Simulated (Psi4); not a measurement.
# wB97X-D/3-21G (sweep point 2) run of AlCl (aluminium monochloride)

Wanted: a structure relaxation of AlCl (aluminium monochloride). 

The results are computed with Psi4 1.11.

### 1 The system as given

The species is AlCl (2 atoms), meant as a singlet with charge 0. SMILES: `[Al][Cl]`. The bond length is the measured one. The run starts from this shape.

Bond lengths: Al1–Cl2 2.130 Å.

### 2 A geometry optimisation at wB97X-D/3-21G (sweep point 2)

input.in

```
memory 1600 mb

molecule {
  0 1
  Al     0.000000     0.000000     0.000000
  Cl     0.000000     0.000000     2.130113
  symmetry c1
}

set {
  basis 3-21G
  reference rks
  puream true
  scf_type pk
  dft_radial_points 99
  dft_spherical_points 590
  g_convergence gau_tight
  geom_maxiter 50
}

E, wfn = optimize("wb97x-d", return_wfn=True)
```

Launch:

```sh
$ psi4 -n 1 input.in input.out
```

input.out:

```text
Psi4 1.11 release

gradient() will perform analytic gradient computation.

   => Loading Basis Set <=

    Name: 3-21G
    Role: ORBITAL
    Keyword: BASIS

   => WB97X-D: Empirical Dispersion <=

    Chai and Head-Gordon Dispersion Correction

        s6 =       1.000000

         ---------------------------------------------------------
                                   SCF
                              RKS Reference
                        1 Threads,   1525 MiB Core
         ---------------------------------------------------------

  ==> Geometry <==

    Molecular point group: c1
    Full point group: C_inf_v

    Geometry (in Angstrom), charge = 0, multiplicity = 1:

       Center              X                  Y                   Z               Mass
    ------------   -----------------  -----------------  -----------------  -----------------
         AL           0.000000000000     0.000000000000    -1.202375097812    26.981538530000
         CL           0.000000000000     0.000000000000     0.927737902188    34.968852682000

  Running in c1 symmetry.

  Rotational constants: A = ************  B =      0.24394  C =      0.24394 [cm^-1]
  Rotational constants: A = ************  B =   7313.20712  C =   7313.20712 [MHz]
  Nuclear repulsion =   54.902328448335837

  Charge       = 0
  Multiplicity = 1
  Electrons    = 30
  Nalpha       = 15
  Nbeta        = 15

  ==> Algorithm <==

  SCF Algorithm Type is PK.
  DIIS enabled.
  MOM disabled.
  Fractional occupation disabled.
  Guess Type is SAD.
  Energy threshold   = 1.00e-08
  Density threshold  = 1.00e-08
  Integral threshold = 1.00e-12

  ==> Primary Basis <==

  Basis Set: 3-21G
    Blend: 3-21G
    Number of shells: 14
    Number of basis functions: 26
    Number of Cartesian functions: 26
    Spherical Harmonics?: true
    Max angular momentum: 1

  ==> DFT Potential <==

   => LibXC <=

    Version 7.1.2

   => Composite Functional: WB97X-D <=

    wB97X-D Hyb-GGA Exchange-Correlation Functional

    Deriv               =              1
    GGA                 =           TRUE
    Meta                =          FALSE

    Exchange Hybrid     =           TRUE
    MP2 Hybrid          =          FALSE

   => Exchange-Correlation Functionals <=

    1.0000   wB97X-D range-separated functional

   => Exact (HF) Exchange <=

    0.7780            HF,LR [omega = 0.2000]
    0.2220               HF

   => LibXC Density Thresholds  <==

    XC_HYB_GGA_XC_WB97X_D:  1.00E-14

   => Molecular Quadrature <=

    Radial Scheme          =       TREUTLER
    Pruning Scheme         =           NONE
    Nuclear Scheme         =       TREUTLER

    Blocking Scheme        =         OCTREE
    BS radius alpha        =              1
    Pruning alpha          =              1
    Radial Points          =             99
    Spherical Points       =            590
    Total Points           =         108445
    Total Blocks           =            935
    Max Points             =            255
    Max Functions          =             25
    Weights Tolerance      =       1.00E-15

  ==> Integral Setup <==

  Using in-core PK algorithm.
   Calculation information:
      Number of atoms:                   2
      Number of AO shells:              14
      Number of primitives:             30
      Number of atomic orbitals:        26
      Number of basis functions:        26

      Integral cutoff                 1.00e-12
      Number of threads:                 1

  Performing in-core PK
  Using 185328 doubles for integral storage.
  We computed 5047 shell quartets total.
  Whereas there are 5565 unique shell quartets.

  Computing range-separated integrals for PK
  We computed 5047 wK shell quartets total.
  Whereas there are 5565 wK unique shell quartets.

  ==> DiskJK: Disk-Based J/K Matrices <==

    J tasked:                  Yes
    K tasked:                  Yes
    wK tasked:                 Yes
    Omega:               2.000E-01
    Memory [MiB]:             1079
    Schwarz Cutoff:          1E-12

  Cached 100.0% of DFT collocation blocks in 0.064 [GiB].

  Minimum eigenvalue in the overlap matrix is 5.9886464860E-02.
  Reciprocal condition number of the overlap matrix is 1.9875603922E-02.
    Using symmetric orthogonalization.

  ==> Pre-Iterations <==

  SCF Guess: Superposition of Atomic Densities via on-the-fly atomic UHF (no occupation information).

   -------------------------
    Irrep   Nso     Nmo
   -------------------------
     A         26      26
   -------------------------
    Total      26      26
   -------------------------

  ==> Iterations <==

                        Total Energy        Delta E     RMS |[F,P]|

   @RKS iter SAD:  -698.67709764261087   -6.98677e+02   0.00000e+00
   @RKS iter   1:  -699.08275642091087   -4.05659e-01   8.15516e-03 DIIS/ADIIS
   @RKS iter   2:  -699.09476899644937   -1.20126e-02   6.38597e-03 DIIS/ADIIS
   @RKS iter   3:  -699.11017251939302   -1.54035e-02   2.46411e-04 DIIS/ADIIS
   @RKS iter   4:  -699.11020908328430   -3.65639e-05   3.03931e-05 DIIS
   @RKS iter   5:  -699.11021004125064   -9.57966e-07   6.11318e-06 DIIS
   @RKS iter   6:  -699.11021008229886   -4.10482e-08   7.89710e-07 DIIS
   @RKS iter   7:  -699.11021008330886   -1.00999e-09   9.98207e-08 DIIS
   @RKS iter   8:  -699.11021008332352   -1.46656e-11   1.83812e-08 DIIS
   @RKS iter   9:  -699.11021008332477   -1.25056e-12   5.20710e-09 DIIS
  Energy and wave function converged.

  ==> Post-Iterations <==

   Electrons on quadrature grid:
      Ntotal   =   30.0000006307 ; deviation = 6.307e-07

    Orbital Energies [Eh]
    ---------------------

    Doubly Occupied:

[... 23 lines left out ...]
    Nuclear Repulsion Energy =             54.9023284483358367
[... 3 lines left out ...]
    Empirical Dispersion Energy =          -0.0000284675153104
[... 17 lines left out ...]
 Dipole Y            :          0.0000000            0.0000000            0.0000000
[... 96 lines left out ...]
	Measures of convergence in internal coordinates in au.
[... 139 lines left out ...]
                        Total Energy        Delta E     RMS |[F,P]|
[... 4 lines left out ...]
   @RKS iter   3:  -699.11363059745020   -6.24303e-05   2.30843e-05 DIIS
[... 3 lines left out ...]
   @RKS iter   7:  -699.11363136565149   -1.00727e-10   4.03140e-08 DIIS
[... 14 lines left out ...]
  @RKS Final Energy:  -699.11363136565353
[... 6 lines left out ...]
    DFT Exchange-Correlation Energy =     -34.1044918683199043
[... 17 lines left out ...]
 Dipole X            :          0.0000000            0.0000000            0.0000000
[... 75 lines left out ...]
	                                 ==> Convergence Check <==
[... 69 lines left out ...]
    Weights Tolerance      =       1.00E-15
[... 44 lines left out ...]
   @RKS iter   2:  -699.11415221912193   -1.87632e-05   2.01322e-04 DIIS/ADIIS
[... 3 lines left out ...]
   @RKS iter   6:  -699.11416821071305   -6.64841e-10   1.11134e-07 DIIS
[... 9 lines left out ...]
    Final Occupation by Irrep:
[... 11 lines left out ...]
    Two-Electron Energy =                 355.4095643481941806
[... 3 lines left out ...]
    Total Energy =                       -699.1141682107404449
[... 56 lines left out ...]
    Weights Tolerance      =       1.00E-15
[... 42 lines left out ...]
	  Convergence Criteria              o    1.50e-05 *    1.00e-05 *    6.00e-05 *    4.00e-05 *
[... 82 lines left out ...]
   @RKS iter   1:  -699.11419639683777   -1.92832e-03   5.64867e-05 DIIS
[... 3 lines left out ...]
   @RKS iter   5:  -699.11419830430532   -7.63293e-10   1.27249e-07 DIIS
[... 9 lines left out ...]
    Final Occupation by Irrep:
[... 11 lines left out ...]
    Two-Electron Energy =                 355.2074727176879492
[... 3 lines left out ...]
    Total Energy =                       -699.1141983043432901
[... 56 lines left out ...]
    Weights Tolerance      =       1.00E-15
[... 42 lines left out ...]
	  Convergence Criteria              o    1.50e-05 *    1.00e-05 *    6.00e-05 *    4.00e-05 *
[... 104 lines left out ...]
   @RKS iter   1:  -699.11420032432773   -4.56331e-04   1.32699e-05 DIIS
[... 3 lines left out ...]
   @RKS iter   5:  -699.11420042957013   -4.14957e-11   2.97650e-08 DIIS
[... 14 lines left out ...]
  @RKS Final Energy:  -699.11420042957297
[... 6 lines left out ...]
    DFT Exchange-Correlation Energy =     -34.0985879426678977
[... 17 lines left out ...]
 Dipole X            :          0.0000000            0.0000000            0.0000000
[... 75 lines left out ...]
	                                 ==> Convergence Check <==
[... 71 lines left out ...]
                        Total Energy        Delta E     RMS |[F,P]|
[... 4 lines left out ...]
   @RKS iter   3:  -699.11420065530717   -2.58513e-09   1.48567e-07 DIIS
[... 9 lines left out ...]
    Final Occupation by Irrep:
[... 11 lines left out ...]
    Two-Electron Energy =                 355.1491593852398410
[... 3 lines left out ...]
    Total Energy =                       -699.1142006553379815
[... 56 lines left out ...]
    Weights Tolerance      =       1.00E-15
[... 42 lines left out ...]
	  Convergence Criteria              o    1.50e-05 *    1.00e-05 *    6.00e-05 *    4.00e-05 *
[... 45 lines left out ...]
  ==> DiskJK: Disk-Based J/K Matrices <==

    J tasked:                  Yes
    K tasked:                  Yes
    wK tasked:                 Yes
    Omega:               2.000E-01
    Memory [MiB]:             1080
    Schwarz Cutoff:          1E-12

  Cached 100.0% of DFT collocation blocks in 0.062 [GiB].

  Minimum eigenvalue in the overlap matrix is 6.6411780880E-02.
  Reciprocal condition number of the overlap matrix is 2.2707481290E-02.
    Using symmetric orthogonalization.

  ==> Iterations <==

                        Total Energy        Delta E     RMS |[F,P]|

   @RKS iter   0:  -699.11417172047561   -6.99114e+02   8.46500e-06
   @RKS iter   1:  -699.11420069910162   -2.89786e-05   8.40866e-07 DIIS
   @RKS iter   2:  -699.11420069932853   -2.26919e-10   7.03213e-07 DIIS
   @RKS iter   3:  -699.11420069952135   -1.92813e-10   4.06055e-08 DIIS
   @RKS iter   4:  -699.11420069952396   -2.61480e-12   9.86024e-09 DIIS
  Energy and wave function converged.

  ==> Post-Iterations <==

   Electrons on quadrature grid:
      Ntotal   =   29.9999999019 ; deviation = -9.807e-08

    Orbital Energies [Eh]
    ---------------------

    Doubly Occupied:

       1A   -100.963074     2A    -55.836333     3A     -9.484861
       4A     -7.238251     5A     -7.234412     6A     -7.234412
       7A     -4.269484     8A     -2.804249     9A     -2.804249
      10A     -2.801435    11A     -0.888139    12A     -0.479221
      13A     -0.395139    14A     -0.395139    15A     -0.334233

    Virtual:

      16A     -0.016572    17A     -0.016572    18A      0.065262
      19A      0.233151    20A      0.283590    21A      0.283590
      22A      0.302302    23A      0.665614    24A      0.703287
      25A      0.703287    26A      0.812349

    Final Occupation by Irrep:
              A
    DOCC [    15 ]
    NA   [    15 ]
    NB   [    15 ]

  @RKS Final Energy:  -699.11420069952396

   => Energetics <=

    Nuclear Repulsion Energy =             51.7357969110983618
    One-Electron Energy =               -1071.8976028001850409
    Two-Electron Energy =                 355.1461626225408850
    DFT Exchange-Correlation Energy =     -34.0985168147292583
    Empirical Dispersion Energy =          -0.0000406182489688
    VV10 Nonlocal Energy =                  0.0000000000000000
    Total Energy =                       -699.1142006995239626

Computation Completed

Properties will be evaluated at   0.000000,   0.000000,   0.000000 [a0]

Properties computed using the SCF density matrix

 Multipole Moments:

 ------------------------------------------------------------------------------------
     Multipole            Electronic (a.u.)      Nuclear  (a.u.)        Total (a.u.)
 ------------------------------------------------------------------------------------

 L = 1.  Multiply by 2.5417464519 to convert [e a0] to [Debye]
 Dipole X            :         -0.0000000            0.0000000           -0.0000000
 Dipole Y            :          0.0000000            0.0000000            0.0000000
 Dipole Z            :         -1.4444689            0.2820941           -1.1623748
 Magnitude           :                                                    1.1623748

 ------------------------------------------------------------------------------------

	total time  =          0 seconds =       0.00 minutes

         ------------------------------------------------------------
                                   SCF GRAD
         ------------------------------------------------------------

  ==> Geometry <==

    Molecular point group: c1
    Full point group: C_inf_v

    Geometry (in Angstrom), charge = 0, multiplicity = 1:

       Center              X                  Y                   Z               Mass
    ------------   -----------------  -----------------  -----------------  -----------------
         AL           0.000000000000     0.000000000000    -1.275967443811    26.981538530000
         CL           0.000000000000     0.000000000000     0.984520855210    34.968852682000

  Nuclear repulsion =   51.735796911098362

   => Molecular Quadrature <=

    Radial Scheme          =       TREUTLER
    Pruning Scheme         =           NONE
    Nuclear Scheme         =       TREUTLER

    Blocking Scheme        =         OCTREE
    BS radius alpha        =              1
    Pruning alpha          =              1
    Radial Points          =             99
    Spherical Points       =            590
    Total Points           =         108480
    Total Blocks           =            936
    Max Points             =            256
    Max Functions          =             25
    Weights Tolerance      =       1.00E-15

  -Total Gradient:
     Atom            X                  Y                   Z
    ------   -----------------  -----------------  -----------------
       1        0.000000000000     0.000000000000     0.000154843711
       2        0.000000000000     0.000000000000     0.000149049765

	total time  =          0 seconds =       0.00 minutes

    			-----------------------------------------

    			 OPTKING 3.0: for geometry optimizations

    			        with contributions from

    			-----------------------------------------

	                            ===> Fragment 1 <==

	 Z (Atomic Numbers)          Masses                          Geom
	      13.000000            26.981539          0.00000000  0.00000000 -2.41122901
	      17.000000            34.968853          0.00000000  0.00000000  1.86047478

	 - Coordinate -           - BOHR/RAD -       - ANG/DEG -
	 R(1,2)           =         4.271704           2.260488

	        --- Internal Coordinate Step in ANG or DEG, aJ/ANG or AJ/DEG ---
	-------------------------------------------------------------------------------
	           Coordinate      Previous         Force          Change          New
	           ----------      --------        ------          ------        ------
	               R(1,2)       2.26049        0.00002        0.00001       2.26050
	-------------------------------------------------------------------------------

	                                 ==> Convergence Check <==

	Measures of convergence in internal coordinates in au.

	Criteria marked as inactive (o), active & met (*), and active & unmet ( ).

	----------------------------------------------------------------------------------------------
	   Step    Total Energy     Delta E     Max Force     RMS Force      Max Disp      RMS Disp
	----------------------------------------------------------------------------------------------
	  Convergence Criteria              o    1.50e-05 *    1.00e-05 *    6.00e-05 *    4.00e-05 *
	----------------------------------------------------------------------------------------------
	     7    -699.11420070   -4.42e-08 o    2.90e-06 *    2.90e-06 *    2.40e-05 *    2.40e-05 *  ~
	----------------------------------------------------------------------------------------------

Next Geometry in Ang
	Fragment 1 (Ang)

	   Al   0.0000000000   0.0000000000  -1.2759738011
	   Cl   0.0000000000   0.0000000000   0.9845272125

    Final optimized geometry and variables:
    Molecular point group: c1
    Full point group: C_inf_v

    Geometry (in Angstrom), charge = 0, multiplicity = 1:

    AL           0.000000000000     0.000000000000    -1.275967443811
    CL           0.000000000000     0.000000000000     0.984520855210

    Psi4 run time: 0:00:07.54

[set-up sections that repeat, and orbital energies of the middle runs, are left out above]
```

Standard output:

```text
Optimizer: Optimization complete!
```

It took 8.4 s on 1 thread of Intel Xeon 6975P-C (Granite Rapids), shared host; peak memory 0.29 GiB.

Step by step:

```tsv
step	energy from the first frame kept (eV)	largest force (eV/Å)
0	0.0000	1.8196
1	-0.0931	0.6100
2	-0.1077	0.1406
3	-0.1085	0.0387
4	-0.1086	0.0150
5	-0.1086	0.0095
6	-0.1086	0.0080
```

After the run. Bond lengths: Al1–Cl2 2.260 Å.

### 3 Summary of results

At wB97X-D/3-21G (sweep point 2):

| quantity | value |
| --- | --- |
| total energy at the end | -699.11420 Eh |
| dipole moment | 2.95 D |
| HOMO energy | -9.09 eV |
| LUMO energy | -0.45 eV |
| HOMO–LUMO gap | 8.64 eV |
| bond length | 2.260 Å |
| dispersion energy | -0.11 kJ/mol |

What this shows: At the final geometry: Bond lengths: Al1–Cl2 2.260 Å. The optimisation took 7 steps and changed the energy by -0.109 eV.
